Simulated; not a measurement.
System: P$_{2}$, charge 0, multiplicity 1. SMILES: P#P
Coordinates optimised at B3LYP-D3(BJ)/def2-TZVP:
```
P
P 1 1.8895
```

Wanted: atomisation energy, in kcal/mol. Conventions: open shells spin-unrestricted; atomisation electronic, to ground-state atoms; six Cartesian d functions in 6-31G* and its kin unless marked 5d; spin-orbit terms left out; non-relativistic. First-principles rows: single points at B3LYP-D3(BJ) geometries. The Hartree-Fock reference of P#P is unstable towards a lower, spin-broken solution.

| species | coefficient | E at HF/6-31G*, Eh | E at PBE/def2-TZVPD, Eh |
|---|---|---|---|
| P#P | -1 | -681.42379 | -682.40078 |
| P atom | +2 | -340.69020 | -341.10318 |

 1 Eh = 627.5095 kcal/mol.

**Question.** Compute it at each level from the table.

**Answer.** 
- HF/6-31G*: the sum of coefficient times E is 0.04339 Eh, or 27.23 kcal/mol. Result: 27.2 kcal/mol.
- PBE/def2-TZVPD: the sum of coefficient times E is 0.19442 Eh, or 122.00 kcal/mol. Result: 122.0 kcal/mol.
